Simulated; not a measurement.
Gas-phase enthalpy of formation at 298 K, by the atomisation route, of SC1CCCCC1 (SMILES; C6H12S). Each molecule is optimised on its own at B3LYP-D3(BJ)/def2-TZVP, one conformer each, not searched for the lowest. Cores are frozen in the correlated levels unless marked. Open shells are spin-unrestricted. No spin-orbit coupling. No relativistic terms. CBS(X,Y): correlation extrapolated as X^-3; Hartree-Fock from the larger set. [CCSD(T)-MP2]/basis is that difference in the basis named. Thermal terms are rigid-rotor harmonic-oscillator values from B3LYP-D3(BJ) frequencies at 298.15 K and 1 atm. 1 Eh = 627.5095 kcal/mol.

```tsv
species	count	E, RI-MP2/CBS(aug-cc-pV(T+d)Z,aug-cc-pV(Q+d)Z)+[CCSD(T)-MP2]/aug-cc-pV(T+d)Z (Eh)	E, PBE/def2-TZVPD (Eh)	measured ΔHf at 0 K (kcal/mol)	H(298) - H(0) of the element (kcal/mol)
SC1CCCCC1	1	-633.33241	-633.65732	-	-
C atom	6	-37.79159	-37.79605	169.98	0.25
H atom	12	-0.49995	-0.49962	51.63	1.01
S atom	1	-397.67698	-397.93910	65.66	1.05
```

Molecule: zero-point energy 106.21, H(298) - H(0) 5.25 kcal/mol. The route leaves out scalar relativity and anharmonic zero-point terms, the atoms' spin-orbit terms, and in the frozen-core level the core correlation. Atomic data: G2/97 table in ASE.

Measured: -23.0 kcal/mol (CRC Handbook, as tabulated in the package chemicals). This is an older compilation, not checked against later work.

### Question
Work out De, D0 and ΔHf at 0 and 298 K at both levels, and their errors against the measured value.

### Answer

The atoms' values sum to 1705.10 (0 K) and 14.67 (thermal), in kcal/mol.
- RI-MP2/CBS(aug-cc-pV(T+d)Z,aug-cc-pV(Q+d)Z)+[CCSD(T)-MP2]/aug-cc-pV(T+d)Z: De = 1823.85; D0 = 1823.85 - 106.21 = 1717.64; ΔHf(0 K) = 1705.10 - 1717.64 = -12.54; ΔHf(298 K) = -12.54 + 5.25 - 14.67 = -21.96; error +1.0.
- PBE/def2-TZVPD: De = 1848.94; D0 = 1848.94 - 106.21 = 1742.73; ΔHf(0 K) = 1705.10 - 1742.73 = -37.63; ΔHf(298 K) = -37.63 + 5.25 - 14.67 = -47.05; error -24.0.
